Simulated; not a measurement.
**Energy of Ti in the diamond structure (model structure, space group No. 227) less that of omega Ti, by level of theory**

No measured value is used here.

Question: Put these levels in order of the energy of Ti in the diamond structure (model structure, space group No. 227) less that of omega Ti that they give, smallest first: PBE-D3(BJ), PBEsol, r²SCAN.

Answer: PBEsol (2402 meV/atom), PBE-D3(BJ) (2497 meV/atom), r²SCAN (2593 meV/atom)

Each level is taken at its own relaxed cell. The program's density-functional and Hartree–Fock values are scalar-relativistic unless marked +SOC, with PAW data made under PBE.

A model structure was made by putting elements into a prototype or built by hand; it is no filed structure, need not be a known phase, and can be a saddle point held by its symmetry.
